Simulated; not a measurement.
Input file:

```yaml
crystal:
  periodic: [false, false, false]
  atoms:
    - {symbol: Ga, position_ang: [0.300000, 1.277704, -1.185644]}
    - {symbol: H, position_ang: [0.000000, 0.977704, -1.235644]}
    - {symbol: H, position_ang: [0.000000, 0.977704, 1.235644]}
basis:
  gaussian: {orbitals: def2-SVP}
magnetization: {spin_polarized: false, initial_magnetization: 1}
correlation: {method: fic_nevpt4_sd, electrons: outside_noble_gas, active_space: {window: {electrons: 3, orbitals: 8}}}
```

```sh
$ dft run in.yaml --threads 1 --pin off --events-out ev --progress --plain --max-ram 2393MiB
```

One thing in this input was set wrong on purpose, beside settings that are merely unusual. What is the gravest fault, and what does the program do?

Atoms on top of each other. How the run ends: converged.
```
421 factors; integrals over basis functions are off by at most 8.7e-4 eV
mean field evaluation 1: about -52240.3808 eV, gradient 1.5e1 eV
mean field evaluation 2: about -52240.3920 eV, gradient 1.5e1 eV
mean field evaluation 4: about -52241.7898 eV, gradient 8.7e-1 eV
mean field evaluation 8: about -52241.7996 eV, gradient 1.4e-1 eV
mean field evaluation 16: about -52240.8380 eV, gradient 3.9e-1 eV
mean field evaluation 32: about -52241.7227 eV, gradient 1.2e0 eV
mean field -52241.80009052 eV, -1919.8507425625 hartree, gradient 1.6e-6 eV, S^2 0.750000; 7 other end points of the search recorded, 0 dependent functions left out
reference -52241.80009052 eV, -1919.8507425625 hartree; 17, 16 occupied and 25, 26 virtual orbitals, 421 factors
state -52242.98406732 eV, -1919.8942529077 hartree
state -52242.98406732 eV, -1919.8942529077 hartree; corrected -52244.37955419 eV, -1919.9455361043 hartree
state -52242.97822661 eV, -1919.8940382653 hartree
state -52242.97822661 eV, -1919.8940382653 hartree; corrected -52244.38330717 eV, -1919.9456740237 hartree
state -52242.97822661 eV, -1919.8940382653 hartree; corrected -52244.38330717 eV, -1919.9456740237 hartree
WARN: the results are in doubt because another end's mean lies 0.006 eV lower, and its corrected mean 0.004 eV higher
Total energy: -52244.38330717 eV, -1919.9456740237 hartree
In doubt: another end's mean lies 0.006 eV lower, and its corrected mean 0.004 eV higher
```

Time and hardware: the calculation behind this (3 atoms in its input) took 5.5 s (wall time) on one thread of Arm Neoverse V2. The host was shared with other jobs. The program was a development build.
